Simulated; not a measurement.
Born–Oppenheimer molecular dynamics of CH3NO + CO (8 atoms, charge 0, multiplicity 1). It starts from a relaxed structure.

Method: RKS PBE-D4/def2-SVP.

```json
{
  "ensemble": "NVT, Langevin thermostat",
  "time step": "0.25 fs",
  "steps asked": "150",
  "set temperature": "300 K",
  "friction": "0.05 /fs",
  "seed": "545138"
}
```

First frame:

```xyz
8
Properties=species:S:1:pos:R:3
C -0.119 -0.334 -2.305
O 0.445 0.200 -3.142
N -0.522 -0.497 0.875
C 0.388 0.511 0.936
O 0.935 1.028 -0.031
H -0.781 -0.861 -0.047
H -0.944 -0.885 1.718
H 0.598 0.837 1.996
```

Question: What does the run give?

Answer: The run went to its last step.

| Property | Result |
| --- | --- |
| steps done | 150 |
| time covered | 37.5 fs |
| mean temperature over the second half | 310 K |
| spread of the potential energy over the second half | 4.1 meV per atom |
| mean potential energy of the second half above the start | 23.4 meV per atom |

A run of 0.037 ps of so small a system gives no equilibrium averages.

Question: What happens to the structure?

Answer: The same pairs are bonded in the first frame and the last. Pairs count as bonded within 1.25 times the sum of covalent radii (0.12 Å more for H–H). Another seed would give other details.

Question: How do temperature and energy run in time?

Answer: 
```tsv
time (fs)	T (K)	potential energy less start (eV)
0	262	0.000
1.75	266	0.052
3.5	264	0.100
5.25	265	0.096
7	217	0.131
8.75	163	0.140
10.5	215	0.155
12.25	275	0.164
14	215	0.142
15.75	191	0.205
17.5	186	0.166
19.25	248	0.145
21	196	0.213
22.75	336	0.129
24.5	343	0.185
26.25	353	0.231
28	311	0.221
29.75	254	0.223
31.5	347	0.172
33.25	315	0.216
35	301	0.160
36.75	309	0.148
```

The run took 3.5 min on 1 thread of Arm Neoverse V1, with other jobs on the host, peak memory 0.098 GiB.
